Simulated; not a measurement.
The input, for the program:

```yaml
crystal:
  periodic: [false, false, false]
  atoms:
    - {symbol: B, position_ang: [0.084376, 0.005225, 1.872415]}
    - {symbol: Ga, position_ang: [-0.080498, 0.013599, -0.029809]}
    - {symbol: N, position_ang: [-0.003878, -0.018825, -1.842606]}
basis:
  gaussian: {orbitals: "6-31G*"}
magnetization: {spin_polarized: true, initial_magnetization: 1}
correlation: {method: ccsd_t, electrons: outside_noble_gas}
scf: {lower_state_search: light}
```

```sh
$ dft run in.yaml --threads 1 --pin off --events-out ev --progress --plain --max-ram 2393MiB
```

The program prints:

```
585 factors; integrals over basis functions are off by at most 7.5e-4 eV
mean field evaluation 1: about -54452.0125 eV, gradient 4.9e1 eV
mean field evaluation 2: about -54452.0362 eV, gradient 4.9e1 eV
mean field evaluation 4: about -54468.0641 eV, gradient 1.2e1 eV
mean field evaluation 8: about -54470.2162 eV, gradient 4.3e0 eV
mean field evaluation 16: about -54473.5340 eV, gradient 8.3e-1 eV
mean field evaluation 32: about -54473.7352 eV, gradient 8.0e-10 eV
mean field evaluation 64: about -54469.6525 eV, gradient 2.5e0 eV
mean field evaluation 96: about -54469.9135 eV, gradient 2.4e0 eV
mean field evaluation 128: about -54473.0638 eV, gradient 2.2e-1 eV
mean field evaluation 160: about -54473.0536 eV, gradient 1.2e-1 eV
...
mean field evaluation 1408: about -54472.3001 eV, gradient 2.9e-3 eV
mean field evaluation 1440: about -54473.2394 eV, gradient 1.0e-1 eV
mean field evaluation 1472: about -54473.2384 eV, gradient 2.3e-1 eV
mean field evaluation 1504: about -54472.2901 eV, gradient 2.6e-1 eV
mean field evaluation 1536: about -54472.2514 eV, gradient 1.4e-1 eV
mean field evaluation 1568: about -54472.4426 eV, gradient 3.2e-1 eV
mean field evaluation 1600: about -54467.3809 eV, gradient 1.4e1 eV
mean field evaluation 1632: about -54472.7824 eV, gradient 1.1e-1 eV
mean field evaluation 1664: about -54472.5591 eV, gradient 2.8e-1 eV
mean field -54474.43202506 eV, -2001.8984528247 hartree, gradient 2.3e-6 eV, S^2 2.670800; 42 other end points of the search recorded, 0 dependent functions left out
determinant -54474.43202506 eV, -2001.8984528247 hartree, with singles and doubles -54480.50749589 eV, -2002.1217222598 hartree
determinant -54473.73520305 eV, -2001.8728450883 hartree, with singles and doubles -54480.04155067 eV, -2002.1045990887 hartree
determinant -54473.70474705 eV, -2001.8717258509 hartree, with singles and doubles -54479.99774638 eV, -2002.1029893106 hartree
determinant -54473.51552839 eV, -2001.8647721934 hartree, with singles and doubles -54480.04948095 eV, -2002.1048905212 hartree
determinant -54473.23980078 eV, -2001.8546393907 hartree, with singles and doubles -54479.56673475 eV, -2002.0871499254 hartree
determinant -54473.22356060 eV, -2001.8540425751 hartree, with singles and doubles -54479.56602952 eV, -2002.0871240088 hartree
determinant -54473.07612794 eV, -2001.8486245246 hartree, with singles and doubles -54479.79748385 eV, -2002.0956297984 hartree
determinant -54473.04494651 eV, -2001.8474786281 hartree, with singles and doubles -54479.83003712 eV, -2002.0968261092 hartree
determinant -54473.03431193 eV, -2001.8470878147 hartree, with singles and doubles -54479.82070520 eV, -2002.0964831673 hartree
determinant -54473.02405423 eV, -2001.8467108510 hartree, with singles and doubles -54479.80532501 eV, -2002.0959179556 hartree
determinant -54472.86483347 eV, -2001.8408595962 hartree, with singles and doubles -54478.96232288 eV, -2002.0649381988 hartree
determinant -54472.81092340 eV, -2001.8388784376 hartree, with singles and doubles -54480.07054501 eV, -2002.1056646108 hartree
determinant -54472.78232083 eV, -2001.8378273126 hartree, with singles and doubles -54480.03774967 eV, -2002.1044594044 hartree
determinant -54472.66135852 eV, -2001.8333820295 hartree, with singles and doubles -54479.43634677 eV, -2002.0823582554 hartree
determinant -54472.60079136 eV, -2001.8311562274 hartree, with singles and doubles -54479.44733768 eV, -2002.0827621639 hartree
determinant -54472.59898142 eV, -2001.8310897133 hartree, with singles and doubles -54479.00491906 eV, -2002.0665035795 hartree
determinant -54472.55903146 eV, -2001.8296215797 hartree, with singles and doubles -54479.39464661 eV, -2002.0808258030 hartree
determinant -54472.54335458 eV, -2001.8290454649 hartree, with singles and doubles -54478.73366052 eV, -2002.0565350122 hartree
determinant -54472.43234966 eV, -2001.8249661092 hartree, with singles and doubles -54479.21624718 eV, -2002.0742697447 hartree
determinant -54472.38487851 eV, -2001.8232215765 hartree, with singles and doubles -54479.03270275 eV, -2002.0675246113 hartree
determinant -54472.31025802 eV, -2001.8204793242 hartree, with singles and doubles -54479.45044851 eV, -2002.0828764851 hartree
determinant -54472.30197257 eV, -2001.8201748395 hartree, with singles and doubles -54478.44504192 eV, -2002.0459284744 hartree
determinant -54472.30013248 eV, -2001.8201072176 hartree, with singles and doubles -54479.45287239 eV, -2002.0829655608 hartree
determinant -54472.25075138 eV, -2001.8182924956 hartree, with singles and doubles -54478.46055602 eV, -2002.0464986070 hartree
determinant -54471.95544726 eV, -2001.8074402693 hartree, with singles and doubles -54478.54214479 eV, -2002.0494969387 hartree
determinant -54471.89071718 eV, -2001.8050614827 hartree, with singles and doubles -54478.50012251 eV, -2002.0479526487 hartree
determinant -54471.62109720 eV, -2001.7951531312 hartree, with singles and doubles -54478.60786291 eV, -2002.0519120354 hartree
determinant -54471.19384835 eV, -2001.7794520257 hartree, with singles and doubles -54478.73428740 eV, -2002.0565580496 hartree
determinant -54474.43202506 eV, -2001.8984528247 hartree, with singles and doubles -54480.54911924 eV, -2002.1232518896 hartree
determinant -54473.73520305 eV, -2001.8728450883 hartree, with singles and doubles -54480.12298562 eV, -2002.1075917680 hartree
determinant -54473.70474705 eV, -2001.8717258509 hartree, with singles and doubles -54480.08593447 eV, -2002.1062301631 hartree
determinant -54473.51552839 eV, -2001.8647721934 hartree, with singles and doubles -54480.12179662 eV, -2002.1075480727 hartree
determinant -54472.81092340 eV, -2001.8388784376 hartree, with singles and doubles -54480.23411291 eV, -2002.1116756203 hartree
determinant -54472.78232083 eV, -2001.8378273126 hartree, with singles and doubles -54480.20176575 eV, -2002.1104868843 hartree
determinant -54469.54812109 eV, -2001.7189726641 hartree, with singles and doubles -54477.70301687 eV, -2002.0186595566 hartree
16 core orbitals not correlated: weight in the atoms' cores, before any rotation towards them, 0.849 or more for the frozen orbitals, at most 0.147 for the correlated occupied ones
reference -54474.43202506 eV, -2001.8984528247 hartree; 6, 5 occupied and 43, 44 virtual orbitals, 585 factors
second order -4.97661299 eV of doubles, -0.00000000 eV of singles
cycle   1  -6.11709149 eV  change    2.7e-6 eV  update   2.6e-6
perturbative correction -0.33835006 eV, -0.0124341352 hartree
Total energy: -54480.88746661 eV, -2002.1356859259 hartree
```

The T1 diagnostic is 0.070.

Ran on 1 thread of Arm Neoverse V1, shared host: 86 s wall, 0.19 GiB peak host memory.
